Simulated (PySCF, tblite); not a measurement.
# C2H4O2: protonation, part 3 of 4

tblite 0.8.0 and PySCF 2.14.0. Atoms count from 0. Earlier steps stand in the parts before.

## 25. Single point (C2H5O2+): PBE0-D3(BJ)/6-311++G(2d,2p)

Geometry: PBE0-D3(BJ)/def2-SVP.

The job: settings as JSON, then the geometry in Å.

```
{"job": {"kind": "sp", "xc": "PBE0", "basis": "6-311++G(2d,2p)", "d3": "d3bj", "grid": 2}, "charge": 1, "multiplicity": 1}
C     -0.832182    -0.214702    -0.429793
C      0.480127     0.063765     0.169761
O      1.374368     0.808452    -0.361334
O      0.773573    -0.488039     1.275483
H     -1.546111    -0.516020     0.347259
H     -1.209273     0.646824    -0.998239
H     -0.709521    -1.065287    -1.126122
H      1.675527    -0.278085     1.593199
H      1.115869     1.217115    -1.206831
```

What it wrote:

```text
coarse grid: 7448 points
cycle   1  E = -229.1252156738  dE =  9.941e-01  |g| = 7.467e-01  |ddm| = 2.119e+00
cycle   2  E = -229.0140835513  dE =  1.111e-01  |g| = 1.114e+00  |ddm| = 1.016e+00
cycle   3  E = -229.2262310563  dE = -2.121e-01  |g| = 8.336e-02  |ddm| = 5.950e-01
cycle   4  E = -229.2273739227  dE = -1.143e-03  |g| = 3.853e-02  |ddm| = 6.589e-02
cycle   5  E = -229.2276461084  dE = -2.722e-04  |g| = 1.211e-02  |ddm| = 2.581e-02
cycle   6  E = -229.2276686284  dE = -2.252e-05  |g| = 4.557e-03  |ddm| = 8.912e-03
cycle   7  E = -229.2276724498  dE = -3.821e-06  |g| = 4.595e-04  |ddm| = 2.643e-03
final grid: 71696 points
cycle   8  E = -229.2312987798  dE = -4.833e-05  |g| = 8.610e-03  |ddm| = 3.217e-02
cycle   9  E = -229.2312847093  dE =  1.407e-05  |g| = 1.218e-02  |ddm| = 1.030e-02
cycle  10  E = -229.2313114250  dE = -2.672e-05  |g| = 8.694e-04  |ddm| = 6.383e-03
cycle  11  E = -229.2313115430  dE = -1.181e-07  |g| = 2.651e-04  |ddm| = 5.708e-04
cycle  12  E = -229.2313115594  dE = -1.639e-08  |g| = 2.939e-05  |ddm| = 1.802e-04
cycle  13  E = -229.2313115596  dE = -1.406e-10  |g| = 1.302e-05  |ddm| = 2.322e-05
converged SCF energy = -229.2313115596
```

Run time: 3.7 s. Hardware: 1 thread of Arm Neoverse V1, shared host; peak memory 0.56 GiB.

## 26. Protonation: PBE0-D3(BJ)/6-311++G(2d,2p)

This step combines the energies above: geometries from PBE0-D3(BJ)/def2-SVP, zero-point and thermal terms from PBE0-D3(BJ)/def2-SVP.

The job: settings as JSON, then the geometry in Å.

```
{"job": {"kind": "pa", "geom": {"xc": "PBE0", "basis": "def2-SVP", "d3": "d3bj", "grid": 1}, "hess": 1, "level": {"xc": "PBE0", "basis": "6-311++G(2d,2p)", "d3": "d3bj"}}, "charge": 0, "multiplicity": 1}
C     -0.821390    -0.129540    -0.484178
C      0.436512     0.348792     0.175910
O      0.855427     1.475099     0.159176
O      1.071504    -0.646351     0.815319
H     -1.507823    -0.535423     0.273426
H     -1.296358     0.701022    -1.017018
H     -0.589414    -0.946645    -1.182337
H      1.863422    -0.250758     1.210999
```

Output (the driver's rows laid out field by field):

```text
protonation site by site, PBE0-D3(BJ)/6-311++G(2d,2p) // PBE0-D3(BJ)/def2-SVP

row 1
  formula                 C2H5O2
  charge                  1
  multiplicity            1
  smiles                  CC(O)=[OH+]
  kept                    yes
  pieces                  1
  point_group             C1
  atom                    2
  element                 O
  electronic              825.89
  enthalpy                799.07
  free_energy             767.5
  share_gas               1.0
```

It took 6.7 s on 1 thread of Arm Neoverse V1, shared host; peak memory 0.56 GiB.

Energy given off on adding a proton (kJ/mol, gas phase, 298 K for the thermal columns):

```
site      product  electronic  enthalpy  free energy
  O2  CC(O)=[OH+]       825.9     799.1        767.5
```

## 27. Single point (C₂H₄O₂): PBE0-D3(BJ)/pcseg-2

Geometry: PBE0-D3(BJ)/def2-SVP.

The job: settings as JSON, then the geometry in Å.

```
{"job": {"kind": "sp", "xc": "PBE0", "basis": "pcseg-2", "d3": "d3bj", "grid": 2}, "charge": 0, "multiplicity": 1}
C     -0.821390    -0.129540    -0.484178
C      0.436512     0.348792     0.175910
O      0.855427     1.475099     0.159176
O      1.071504    -0.646351     0.815319
H     -1.507823    -0.535423     0.273426
H     -1.296358     0.701022    -1.017018
H     -0.589414    -0.946645    -1.182337
H      1.863422    -0.250758     1.210999
```

What it wrote:

```text
coarse grid: 6824 points
cycle   1  E = -228.7886321840  dE =  6.055e-01  |g| = 9.030e-01  |ddm| = 2.055e+00
cycle   2  E = -228.4779056914  dE =  3.107e-01  |g| = 1.584e+00  |ddm| = 1.531e+00
cycle   3  E = -228.9249865033  dE = -4.471e-01  |g| = 2.709e-01  |ddm| = 1.120e+00
cycle   4  E = -228.9381644597  dE = -1.318e-02  |g| = 6.812e-02  |ddm| = 1.731e-01
cycle   5  E = -228.9388553871  dE = -6.909e-04  |g| = 2.147e-02  |ddm| = 4.345e-02
cycle   6  E = -228.9389577178  dE = -1.023e-04  |g| = 3.536e-03  |ddm| = 1.493e-02
cycle   7  E = -228.9389601569  dE = -2.439e-06  |g| = 7.446e-04  |ddm| = 2.434e-03
final grid: 66320 points
cycle   8  E = -228.9333344657  dE = -3.430e-05  |g| = 9.561e-03  |ddm| = 2.321e-02
cycle   9  E = -228.9333027413  dE =  3.172e-05  |g| = 1.631e-02  |ddm| = 1.328e-02
cycle  10  E = -228.9333505952  dE = -4.785e-05  |g| = 2.019e-03  |ddm| = 8.972e-03
cycle  11  E = -228.9333513449  dE = -7.498e-07  |g| = 3.014e-04  |ddm| = 1.196e-03
cycle  12  E = -228.9333513571  dE = -1.212e-08  |g| = 1.236e-04  |ddm| = 1.915e-04
cycle  13  E = -228.9333513603  dE = -3.245e-09  |g| = 1.347e-05  |ddm| = 7.864e-05
converged SCF energy = -228.9333513603
```

It took 3.9 s on 1 thread of Arm Neoverse V1, shared host; peak memory 0.58 GiB.

## 28. Single point (C₂H₅O₂+): PBE0-D3(BJ)/pcseg-2

Geometry: PBE0-D3(BJ)/def2-SVP.

The job: settings as JSON, then the geometry in Å.

```
{"job": {"kind": "sp", "xc": "PBE0", "basis": "pcseg-2", "d3": "d3bj", "grid": 2}, "charge": 1, "multiplicity": 1}
C     -0.832182    -0.214702    -0.429793
C      0.480127     0.063765     0.169761
O      1.374368     0.808452    -0.361334
O      0.773573    -0.488039     1.275483
H     -1.546111    -0.516020     0.347259
H     -1.209273     0.646824    -0.998239
H     -0.709521    -1.065287    -1.126122
H      1.675527    -0.278085     1.593199
H      1.115869     1.217115    -1.206831
```

What it wrote:

```text
coarse grid: 7448 points
cycle   1  E = -229.1563932041  dE =  9.825e-01  |g| = 7.417e-01  |ddm| = 2.097e+00
cycle   2  E = -229.0500032238  dE =  1.064e-01  |g| = 1.094e+00  |ddm| = 8.999e-01
cycle   3  E = -229.2555470162  dE = -2.055e-01  |g| = 8.332e-02  |ddm| = 5.444e-01
cycle   4  E = -229.2567212846  dE = -1.174e-03  |g| = 3.668e-02  |ddm| = 6.499e-02
cycle   5  E = -229.2569710384  dE = -2.498e-04  |g| = 1.167e-02  |ddm| = 2.415e-02
cycle   6  E = -229.2569921058  dE = -2.107e-05  |g| = 4.436e-03  |ddm| = 8.026e-03
cycle   7  E = -229.2569957931  dE = -3.687e-06  |g| = 4.681e-04  |ddm| = 2.398e-03
final grid: 71696 points
cycle   8  E = -229.2490263161  dE = -4.951e-05  |g| = 7.248e-03  |ddm| = 2.224e-02
cycle   9  E = -229.2490162608  dE =  1.006e-05  |g| = 1.037e-02  |ddm| = 9.094e-03
cycle  10  E = -229.2490363846  dE = -2.012e-05  |g| = 7.667e-04  |ddm| = 5.305e-03
cycle  11  E = -229.2490364887  dE = -1.041e-07  |g| = 1.622e-04  |ddm| = 4.871e-04
cycle  12  E = -229.2490364946  dE = -5.927e-09  |g| = 3.681e-05  |ddm| = 1.160e-04
converged SCF energy = -229.2490364946
```

Wall time 4.3 s (1 thread of Arm Neoverse V1, shared host); peak memory 0.58 GiB.

## 29. Protonation: PBE0-D3(BJ)/pcseg-2

This step combines the energies above: geometries from PBE0-D3(BJ)/def2-SVP, zero-point and thermal terms from PBE0-D3(BJ)/def2-SVP.

The job: settings as JSON, then the geometry in Å.

```
{"job": {"kind": "pa", "geom": {"xc": "PBE0", "basis": "def2-SVP", "d3": "d3bj", "grid": 1}, "hess": 1, "level": {"xc": "PBE0", "basis": "pcseg-2", "d3": "d3bj"}}, "charge": 0, "multiplicity": 1}
C     -0.821390    -0.129540    -0.484178
C      0.436512     0.348792     0.175910
O      0.855427     1.475099     0.159176
O      1.071504    -0.646351     0.815319
H     -1.507823    -0.535423     0.273426
H     -1.296358     0.701022    -1.017018
H     -0.589414    -0.946645    -1.182337
H      1.863422    -0.250758     1.210999
```

Output (the driver's rows laid out field by field):

```text
protonation site by site, PBE0-D3(BJ)/pcseg-2 // PBE0-D3(BJ)/def2-SVP

row 1
  formula                 C2H5O2
  charge                  1
  multiplicity            1
  smiles                  CC(O)=[OH+]
  kept                    yes
  pieces                  1
  point_group             C1
  atom                    2
  element                 O
  electronic              828.83
  enthalpy                802.0
  free_energy             770.44
  share_gas               1.0
```

It took 8.3 s on 1 thread of Arm Neoverse V1, shared host; peak memory 0.58 GiB.

Energy given off on adding a proton (kJ/mol, gas phase, 298 K for the thermal columns):

```csv
site,product,electronic,enthalpy,free energy
O2,CC(O)=[OH+],828.8,802.0,770.4
```

## 30. Single point (C₂H₄O₂): PBE0-D3(BJ)/def2-SVP

Geometry: PBE0-D3(BJ)/def2-SVP.

The job: settings as JSON, then the geometry in Å.

```
{"job": {"kind": "sp", "xc": "PBE0", "basis": "def2-SVP", "d3": "d3bj", "grid": 2}, "charge": 0, "multiplicity": 1}
C     -0.821390    -0.129540    -0.484178
C      0.436512     0.348792     0.175910
O      0.855427     1.475099     0.159176
O      1.071504    -0.646351     0.815319
H     -1.507823    -0.535423     0.273426
H     -1.296358     0.701022    -1.017018
H     -0.589414    -0.946645    -1.182337
H      1.863422    -0.250758     1.210999
```

What it wrote:

```text
coarse grid: 6824 points
cycle   1  E = -228.4716275193  dE =  5.903e-01  |g| = 8.930e-01  |ddm| = 2.847e+00
cycle   2  E = -228.1690762189  dE =  3.026e-01  |g| = 1.547e+00  |ddm| = 2.145e+00
cycle   3  E = -228.6116578797  dE = -4.426e-01  |g| = 2.712e-01  |ddm| = 1.538e+00
cycle   4  E = -228.6255416627  dE = -1.388e-02  |g| = 6.336e-02  |ddm| = 2.429e-01
cycle   5  E = -228.6262001568  dE = -6.585e-04  |g| = 1.916e-02  |ddm| = 5.508e-02
cycle   6  E = -228.6262861894  dE = -8.603e-05  |g| = 3.266e-03  |ddm| = 1.797e-02
cycle   7  E = -228.6262883215  dE = -2.132e-06  |g| = 8.689e-04  |ddm| = 3.154e-03
final grid: 66320 points
cycle   8  E = -228.6693565273  dE = -4.554e-06  |g| = 1.075e-02  |ddm| = 1.782e-02
cycle   9  E = -228.6693169765  dE =  3.955e-05  |g| = 1.797e-02  |ddm| = 2.133e-02
cycle  10  E = -228.6693781488  dE = -6.117e-05  |g| = 2.252e-03  |ddm| = 1.432e-02
cycle  11  E = -228.6693791369  dE = -9.881e-07  |g| = 2.135e-04  |ddm| = 1.728e-03
cycle  12  E = -228.6693791449  dE = -7.949e-09  |g| = 6.937e-05  |ddm| = 1.979e-04
converged SCF energy = -228.6693791449
```

Wall time 1.1 s (1 thread of Arm Neoverse V1, shared host).

## 31. Single point (C2H5O2+): PBE0-D3(BJ)/def2-SVP

Geometry: PBE0-D3(BJ)/def2-SVP.

The job: settings as JSON, then the geometry in Å.

```
{"job": {"kind": "sp", "xc": "PBE0", "basis": "def2-SVP", "d3": "d3bj", "grid": 2}, "charge": 1, "multiplicity": 1}
C     -0.832182    -0.214702    -0.429793
C      0.480127     0.063765     0.169761
O      1.374368     0.808452    -0.361334
O      0.773573    -0.488039     1.275483
H     -1.546111    -0.516020     0.347259
H     -1.209273     0.646824    -0.998239
H     -0.709521    -1.065287    -1.126122
H      1.675527    -0.278085     1.593199
H      1.115869     1.217115    -1.206831
```

What it wrote:

```text
coarse grid: 7448 points
cycle   1  E = -228.8428740747  dE =  9.662e-01  |g| = 7.296e-01  |ddm| = 2.922e+00
cycle   2  E = -228.7382958509  dE =  1.046e-01  |g| = 1.065e+00  |ddm| = 1.220e+00
cycle   3  E = -228.9451266711  dE = -2.068e-01  |g| = 7.709e-02  |ddm| = 7.368e-01
cycle   4  E = -228.9461408485  dE = -1.014e-03  |g| = 3.605e-02  |ddm| = 7.983e-02
cycle   5  E = -228.9463928239  dE = -2.520e-04  |g| = 1.118e-02  |ddm| = 3.204e-02
cycle   6  E = -228.9464138844  dE = -2.106e-05  |g| = 3.796e-03  |ddm| = 1.056e-02
cycle   7  E = -228.9464168438  dE = -2.959e-06  |g| = 3.292e-04  |ddm| = 2.825e-03
final grid: 71696 points
cycle   8  E = -228.9871270177  dE = -1.334e-05  |g| = 8.157e-03  |ddm| = 1.662e-02
cycle   9  E = -228.9871132099  dE =  1.381e-05  |g| = 1.181e-02  |ddm| = 1.352e-02
cycle  10  E = -228.9871402980  dE = -2.709e-05  |g| = 6.270e-04  |ddm| = 7.923e-03
cycle  11  E = -228.9871403824  dE = -8.444e-08  |g| = 6.981e-05  |ddm| = 5.124e-04
cycle  12  E = -228.9871403836  dE = -1.214e-09  |g| = 2.138e-05  |ddm| = 8.003e-05
converged SCF energy = -228.9871403836
```

Wall time 1.3 s (1 thread of Arm Neoverse V1, shared host).

## 32. Protonation: PBE0-D3(BJ)/def2-SVP

This step combines the energies above: geometries from PBE0-D3(BJ)/def2-SVP, zero-point and thermal terms from PBE0-D3(BJ)/def2-SVP.

The job: settings as JSON, then the geometry in Å.

```
{"job": {"kind": "pa", "geom": {"xc": "PBE0", "basis": "def2-SVP", "d3": "d3bj", "grid": 1}, "hess": 1, "level": {"xc": "PBE0", "basis": "def2-SVP", "d3": "d3bj"}}, "charge": 0, "multiplicity": 1}
C     -0.821390    -0.129540    -0.484178
C      0.436512     0.348792     0.175910
O      0.855427     1.475099     0.159176
O      1.071504    -0.646351     0.815319
H     -1.507823    -0.535423     0.273426
H     -1.296358     0.701022    -1.017018
H     -0.589414    -0.946645    -1.182337
H      1.863422    -0.250758     1.210999
```

Output (the driver's rows laid out field by field):

```text
protonation site by site, PBE0-D3(BJ)/def2-SVP // PBE0-D3(BJ)/def2-SVP

row 1
  formula                 C2H5O2
  charge                  1
  multiplicity            1
  smiles                  CC(O)=[OH+]
  kept                    yes
  pieces                  1
  point_group             C1
  atom                    2
  element                 O
  electronic              834.28
  enthalpy                807.46
  free_energy             775.89
  share_gas               1.0
```

Run time: 2.5 s. Hardware: 1 thread of Arm Neoverse V1, shared host.

Energy given off on adding a proton (kJ/mol, gas phase, 298 K for the thermal columns):

```csv
site,product,electronic,enthalpy,free energy
O2,CC(O)=[OH+],834.3,807.5,775.9
```

## 33. Single point (C₂H₄O₂): B3LYP-D3(BJ)/def2-TZVP

Geometry: PBE0-D3(BJ)/def2-SVP.

The job: settings as JSON, then the geometry in Å.

```
{"job": {"kind": "sp", "xc": "B3LYP", "basis": "def2-TZVP", "d3": "d3bj", "grid": 2}, "charge": 0, "multiplicity": 1}
C     -0.821390    -0.129540    -0.484178
C      0.436512     0.348792     0.175910
O      0.855427     1.475099     0.159176
O      1.071504    -0.646351     0.815319
H     -1.507823    -0.535423     0.273426
H     -1.296358     0.701022    -1.017018
H     -0.589414    -0.946645    -1.182337
H      1.863422    -0.250758     1.210999
```

What it wrote:

```text
coarse grid: 6824 points
cycle   1  E = -229.0202771572  dE =  6.169e-01  |g| = 9.987e-01  |ddm| = 2.117e+00
cycle   2  E = -228.5745791659  dE =  4.457e-01  |g| = 1.845e+00  |ddm| = 2.591e+00
cycle   3  E = -229.1765807345  dE = -6.020e-01  |g| = 3.416e-01  |ddm| = 2.105e+00
cycle   4  E = -229.1972449393  dE = -2.066e-02  |g| = 8.975e-02  |ddm| = 2.355e-01
cycle   5  E = -229.1983629563  dE = -1.118e-03  |g| = 3.023e-02  |ddm| = 6.166e-02
cycle   6  E = -229.1985650787  dE = -2.021e-04  |g| = 4.646e-03  |ddm| = 2.150e-02
cycle   7  E = -229.1985693070  dE = -4.228e-06  |g| = 8.929e-04  |ddm| = 3.875e-03
final grid: 66320 points
cycle   8  E = -229.1961261029  dE = -3.488e-05  |g| = 5.333e-03  |ddm| = 3.241e-02
cycle   9  E = -229.1961152659  dE =  1.084e-05  |g| = 9.244e-03  |ddm| = 7.692e-03
cycle  10  E = -229.1961313448  dE = -1.608e-05  |g| = 1.732e-03  |ddm| = 5.988e-03
cycle  11  E = -229.1961318931  dE = -5.483e-07  |g| = 2.775e-04  |ddm| = 1.300e-03
cycle  12  E = -229.1961319034  dE = -1.026e-08  |g| = 1.557e-04  |ddm| = 1.852e-04
cycle  13  E = -229.1961319073  dE = -3.952e-09  |g| = 2.106e-05  |ddm| = 8.218e-05
converged SCF energy = -229.1961319073
```

Wall time 3.1 s (1 thread of Arm Neoverse V1, shared host); peak memory 0.55 GiB.

## 34. Single point (C₂H₅O₂+): B3LYP-D3(BJ)/def2-TZVP

Geometry: PBE0-D3(BJ)/def2-SVP.

The job: settings as JSON, then the geometry in Å.

```
{"job": {"kind": "sp", "xc": "B3LYP", "basis": "def2-TZVP", "d3": "d3bj", "grid": 2}, "charge": 1, "multiplicity": 1}
C     -0.832182    -0.214702    -0.429793
C      0.480127     0.063765     0.169761
O      1.374368     0.808452    -0.361334
O      0.773573    -0.488039     1.275483
H     -1.546111    -0.516020     0.347259
H     -1.209273     0.646824    -0.998239
H     -0.709521    -1.065287    -1.126122
H      1.675527    -0.278085     1.593199
H      1.115869     1.217115    -1.206831
```

What it wrote:

```text
coarse grid: 7448 points
cycle   1  E = -229.3942972753  dE =  9.818e-01  |g| = 8.288e-01  |ddm| = 2.134e+00
cycle   2  E = -229.2163456000  dE =  1.780e-01  |g| = 1.326e+00  |ddm| = 1.005e+00
cycle   3  E = -229.5122565462  dE = -2.959e-01  |g| = 1.036e-01  |ddm| = 6.172e-01
cycle   4  E = -229.5140659679  dE = -1.809e-03  |g| = 5.016e-02  |ddm| = 7.910e-02
cycle   5  E = -229.5145185858  dE = -4.526e-04  |g| = 1.668e-02  |ddm| = 3.118e-02
cycle   6  E = -229.5145634708  dE = -4.489e-05  |g| = 5.340e-03  |ddm| = 1.124e-02
cycle   7  E = -229.5145686701  dE = -5.199e-06  |g| = 5.863e-04  |ddm| = 2.646e-03
final grid: 71696 points
cycle   8  E = -229.5091062058  dE = -4.333e-05  |g| = 4.061e-03  |ddm| = 2.854e-02
cycle   9  E = -229.5091054507  dE =  7.551e-07  |g| = 4.329e-03  |ddm| = 4.737e-03
cycle  10  E = -229.5091098511  dE = -4.400e-06  |g| = 5.583e-04  |ddm| = 2.620e-03
cycle  11  E = -229.5091098885  dE = -3.738e-08  |g| = 3.021e-04  |ddm| = 3.579e-04
cycle  12  E = -229.5091099030  dE = -1.454e-08  |g| = 4.322e-05  |ddm| = 1.506e-04
cycle  13  E = -229.5091099032  dE = -2.296e-10  |g| = 2.395e-05  |ddm| = 2.944e-05
converged SCF energy = -229.5091099032
```

It took 3.6 s on 1 thread of Arm Neoverse V1, shared host; peak memory 0.56 GiB.

## 35. Protonation: B3LYP-D3(BJ)/def2-TZVP

This step combines the energies above: geometries from PBE0-D3(BJ)/def2-SVP, zero-point and thermal terms from PBE0-D3(BJ)/def2-SVP.

The job: settings as JSON, then the geometry in Å.

```
{"job": {"kind": "pa", "geom": {"xc": "PBE0", "basis": "def2-SVP", "d3": "d3bj", "grid": 1}, "hess": 1, "level": {"xc": "B3LYP", "basis": "def2-TZVP", "d3": "d3bj"}}, "charge": 0, "multiplicity": 1}
C     -0.821390    -0.129540    -0.484178
C      0.436512     0.348792     0.175910
O      0.855427     1.475099     0.159176
O      1.071504    -0.646351     0.815319
H     -1.507823    -0.535423     0.273426
H     -1.296358     0.701022    -1.017018
H     -0.589414    -0.946645    -1.182337
H      1.863422    -0.250758     1.210999
```

Output (the driver's rows laid out field by field):

```text
protonation site by site, B3LYP-D3(BJ)/def2-TZVP // PBE0-D3(BJ)/def2-SVP

row 1
  formula                 C2H5O2
  charge                  1
  multiplicity            1
  smiles                  CC(O)=[OH+]
  kept                    yes
  pieces                  1
  point_group             C1
  atom                    2
  element                 O
  electronic              821.72
  enthalpy                794.9
  free_energy             763.33
  share_gas               1.0
```

Run time: 6.8 s. Hardware: 1 thread of Arm Neoverse V1, shared host; peak memory 0.56 GiB.

Energy given off on adding a proton (kJ/mol, gas phase, 298 K for the thermal columns):

```
site      product  electronic  enthalpy  free energy
  O2  CC(O)=[OH+]       821.7     794.9        763.3
```

## 36. Single point (C2H4O2): PBE0-D3(BJ)/cc-pVDZ

Geometry: PBE0-D3(BJ)/def2-SVP.

The job: settings as JSON, then the geometry in Å.

```
{"job": {"kind": "sp", "xc": "PBE0", "basis": "cc-pVDZ", "d3": "d3bj", "grid": 2}, "charge": 0, "multiplicity": 1}
C     -0.821390    -0.129540    -0.484178
C      0.436512     0.348792     0.175910
O      0.855427     1.475099     0.159176
O      1.071504    -0.646351     0.815319
H     -1.507823    -0.535423     0.273426
H     -1.296358     0.701022    -1.017018
H     -0.589414    -0.946645    -1.182337
H      1.863422    -0.250758     1.210999
```

What it wrote:

```text
coarse grid: 6824 points
cycle   1  E = -228.6966746593  dE =  6.365e-01  |g| = 8.977e-01  |ddm| = 5.110e+00
cycle   2  E = -228.3978937807  dE =  2.988e-01  |g| = 1.544e+00  |ddm| = 2.887e+00
cycle   3  E = -228.8366779262  dE = -4.388e-01  |g| = 2.761e-01  |ddm| = 1.896e+00
cycle   4  E = -228.8510953255  dE = -1.442e-02  |g| = 6.258e-02  |ddm| = 3.677e-01
cycle   5  E = -228.8517222781  dE = -6.270e-04  |g| = 2.020e-02  |ddm| = 9.104e-02
cycle   6  E = -228.8518179963  dE = -9.572e-05  |g| = 3.232e-03  |ddm| = 3.508e-02
cycle   7  E = -228.8518200629  dE = -2.067e-06  |g| = 8.755e-04  |ddm| = 5.088e-03
final grid: 66320 points
cycle   8  E = -228.8539610039  dE = -3.502e-06  |g| = 1.008e-02  |ddm| = 3.674e-02
cycle   9  E = -228.8539249408  dE =  3.606e-05  |g| = 1.703e-02  |ddm| = 3.228e-02
cycle  10  E = -228.8539804643  dE = -5.552e-05  |g| = 2.148e-03  |ddm| = 2.034e-02
cycle  11  E = -228.8539813733  dE = -9.090e-07  |g| = 2.275e-04  |ddm| = 2.628e-03
cycle  12  E = -228.8539813821  dE = -8.820e-09  |g| = 6.808e-05  |ddm| = 3.841e-04
converged SCF energy = -228.8539813821
```

Run time: 1.2 s. Hardware: 1 thread of Arm Neoverse V1, shared host.

## 37. Single point (C2H5O2+): PBE0-D3(BJ)/cc-pVDZ

Geometry: PBE0-D3(BJ)/def2-SVP.

The job: settings as JSON, then the geometry in Å.

```
{"job": {"kind": "sp", "xc": "PBE0", "basis": "cc-pVDZ", "d3": "d3bj", "grid": 2}, "charge": 1, "multiplicity": 1}
C     -0.832182    -0.214702    -0.429793
C      0.480127     0.063765     0.169761
O      1.374368     0.808452    -0.361334
O      0.773573    -0.488039     1.275483
H     -1.546111    -0.516020     0.347259
H     -1.209273     0.646824    -0.998239
H     -0.709521    -1.065287    -1.126122
H      1.675527    -0.278085     1.593199
H      1.115869     1.217115    -1.206831
```

What it wrote:

```text
coarse grid: 7448 points
cycle   1  E = -229.0699247785  dE =  1.011e+00  |g| = 7.320e-01  |ddm| = 5.377e+00
cycle   2  E = -228.9635188701  dE =  1.064e-01  |g| = 1.072e+00  |ddm| = 2.276e+00
cycle   3  E = -229.1720094755  dE = -2.085e-01  |g| = 7.705e-02  |ddm| = 1.348e+00
cycle   4  E = -229.1730647750  dE = -1.055e-03  |g| = 3.432e-02  |ddm| = 1.512e-01
cycle   5  E = -229.1732945052  dE = -2.297e-04  |g| = 1.084e-02  |ddm| = 5.596e-02
cycle   6  E = -229.1733142062  dE = -1.970e-05  |g| = 3.762e-03  |ddm| = 1.622e-02
cycle   7  E = -229.1733170628  dE = -2.857e-06  |g| = 3.637e-04  |ddm| = 5.278e-03
final grid: 71696 points
cycle   8  E = -229.1730541915  dE = -1.285e-05  |g| = 7.511e-03  |ddm| = 3.600e-02
cycle   9  E = -229.1730431643  dE =  1.103e-05  |g| = 1.068e-02  |ddm| = 2.405e-02
cycle  10  E = -229.1730659386  dE = -2.277e-05  |g| = 7.552e-04  |ddm| = 1.379e-02
cycle  11  E = -229.1730660550  dE = -1.165e-07  |g| = 6.500e-05  |ddm| = 1.235e-03
cycle  12  E = -229.1730660560  dE = -9.613e-10  |g| = 2.761e-05  |ddm| = 1.393e-04
converged SCF energy = -229.1730660560
```

Run time: 1.3 s. Hardware: 1 thread of Arm Neoverse V1, shared host.

(Part 3 of 4 ends here.)
